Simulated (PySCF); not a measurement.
Simulated P 2p region for `C(P)C#N`, binding energy against the vacuum level.

Every computed line was given a Gaussian of 1.0 eV full width at half maximum and an area set by the number of equivalent atoms (split 2:1 within a doublet); the highest printed point is 100. Level of theory: PySCF, delta-SCF UKS SCAN, pcX-2 on the ionised atom, pcseg-1 elsewhere, spin-free X2C.

binding energy (eV), intensity and a bar:
```
    135.9          0 
    136.0          1 
    136.1          2 
    136.2          3 #
    136.3          6 ##
    136.4          9 ###
    136.5         15 #####
    136.6         23 #######
    136.7         34 ##########
    136.8         46 ##############
    136.9         60 ##################
    137.0         73 ######################
    137.1         85 #########################
    137.2         94 ############################
    137.3         99 ##############################
    137.4        100 ##############################
    137.5         97 #############################
    137.6         92 ############################
    137.7         85 ##########################
    137.8         78 ########################
    137.9         72 ######################
    138.0         67 ####################
    138.1         62 ###################
    138.2         58 #################
    138.3         52 ################
    138.4         46 ##############
    138.5         39 ############
    138.6         31 #########
    138.7         24 #######
    138.8         18 #####
    138.9         12 ####
    139.0          8 ##
    139.1          5 ##
    139.2          3 #
    139.3          2 
    139.4          1 
    139.5          0 
    139.6          0 
    139.7          0
```

Problem. How many maxima does the curve show, and how many computed lines lie under it?

Solution. The curve has 1 maximum (at 137.4 eV). Under it lie 2 lines from 1 inequivalent phosphorus site, drawn as a 2p3/2, 2p1/2 pair. At this width some lines have no maximum of their own.

Problem. Decompose the envelope and assign each component. Numbering: `[N:1]#[C:2][CH2:3][PH2:4]`.

Solution. 
| position (eV) | relative area | line | atoms | environment |
| --- | --- | --- | --- | --- |
| 137.31 | 0.67 | P 2p3/2 | P4 | phosphine phosphorus |
| 138.20 | 0.33 | P 2p1/2 | P4 | phosphine phosphorus |

Problem. What are the centre and the root-mean-square width of the whole band?

Solution. The area-weighted mean of the lines is 137.61 eV. Their own spread about it is 0.42 eV (rms) and each Gaussian has σ = 1.0/2.355 = 0.42 eV; the variances add, which gives 0.60 eV.

The curve has no shake-up lines and no vibrational structure. 2p3/2 and 2p1/2 are the ΔSCF energy of one spin-free 2p hole plus the eigenvalues of a spin–orbit and ligand-field matrix of the shell. 2p1/2 minus 2p3/2 (ligand field included): P 0.89 eV. One conformer (not necessarily the lowest) at the GFN2-xTB geometry, without solvent, vibrations or thermal averaging.

Rough CPU time on one thread of a shared machine: about 40 s.

Conformer computed: `[N:1]#[C:2][CH2:3][PH2:4]`: H–P4–C3–C2 -46°, H–P4–C3–C2 46°.

The PySCF run behind this (8 atoms in its input) took 43 s (wall time) on one thread (processor not recorded).
